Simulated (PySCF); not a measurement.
# BH3O (BH2(OH)) at B3LYP/STO-3G

What is the energy change on altering one bond length of BH3O (BH2(OH)) at B3LYP/STO-3G? 

The calculation is run with PySCF 2.14.0.

8 further runs of the same task are left out: 8 set aside as unsound or not needed.

## 1. Starting point

The species is BH3O (5 atoms), meant as a singlet with charge 0. As SMILES, `[H]B([H])O`. Geometry: relaxed at GFN2-xTB.

Bond lengths: B1–O4 1.325 Å, B1–H2 1.172 Å, B1–H3 1.182 Å, O4–H5 0.958 Å. Angles: B1–O4–H5 117.9°, H2–B1–O4 115.8°, H3–B1–O4 122.8°, H2–B1–H3 121.4°.

## 2. The energy at B3LYP/STO-3G

calc.py reads:

```python
from pyscf import gto, dft

system = gto.Mole()
system.atom = '''
B      0.512059     0.571604    -0.205035
H      2.652325     0.737069    -0.747595
H     -0.818081     2.364728    -0.152501
O     -0.301260    -1.736091     0.329738
H     -2.045062    -1.937309     0.775392
'''
system.unit = 'bohr'
system.charge = 0
system.basis = 'sto-3g'
system.max_memory = 1860
system.verbose = 3
system.build()

myscf = dft.RKS(system, xc='b3lyp')
myscf.conv_tol = 1e-10
myscf.grids.level = 5
myscf.kernel()
if not myscf.converged:
    myscf = myscf.newton().run(myscf.mo_coeff, myscf.mo_occ)

e_final = myscf.e_tot
print('Final energy', e_final)
```

Command:

```
$ OMP_NUM_THREADS=1 python calc.py
```

Standard output:

```text
converged SCF energy = -100.538420571822
Final energy -100.53842057182241
```

Run time: 1.6 s. Hardware: 1 thread of Arm Neoverse V2, shared host; peak memory 0.17 GiB.

## 3. The distorted shape at the same level

job.py reads:

```python
from pyscf import gto, dft

mol = gto.M(
    atom=[
    ('B', (0.357035, 0.546678, -0.165089)),
    ('H', (1.489615, 0.634238, -0.452199)),
    ('H', (-0.346845, 1.495558, -0.137289)),
    ('O', (-0.159420, -0.918700, 0.174490)),
    ('H', (-1.082200, -1.025180, 0.410320)),
],
    max_memory=1860,
    charge=0,
    verbose=3,
    basis='sto-3g',
)

calc0 = dft.RKS(mol, xc='b3lyp')
calc0.conv_tol = 1e-10
calc0.grids.level = 5
calc0.kernel()
if not calc0.converged:
    calc0 = calc0.newton().run(calc0.mo_coeff, calc0.mo_occ)

e_tot = calc0.e_tot
print(f'total energy: {e_tot:.8f} hartree')
```

Command:

```
$ OMP_NUM_THREADS=1 python job.py
```

Standard output:

```text
converged SCF energy = -100.497027451827
total energy: -100.49702745 hartree
```

It took 1.7 s on 1 thread of Arm Neoverse V2, shared host; peak memory 0.17 GiB.

## 4. What came out

Level: B3LYP/STO-3G.

```
                                                         quantity          value
                                        first shape: total energy  -100.53842 Eh
                                       first shape: dipole moment         1.93 D
                                         first shape: HOMO energy       -6.16 eV
                                         first shape: LUMO energy        3.18 eV
                                       first shape: HOMO–LUMO gap        9.34 eV
                                    distorted shape: total energy  -100.49703 Eh
                                   distorted shape: dipole moment         1.46 D
                                     distorted shape: HOMO energy       -5.69 eV
                                     distorted shape: LUMO energy        1.89 eV
                                   distorted shape: HOMO–LUMO gap        7.58 eV
energy change with the B1–O4 bond stretched from 1.325 to 1.590 Å       1.126 eV
```

What this shows: With the B1–O4 bond stretched from 1.325 to 1.590 Å the energy rises by 1.13 eV (109 kJ/mol). The first shape isn't relaxed at this level, so the change isn't measured from a minimum. The minimal basis adds a large error of its own. Mulliken charges (first shape) run from -0.29 on O4 to +0.25 on H5. Mulliken charges (distorted shape) run from -0.28 on O4 to +0.22 on H5.
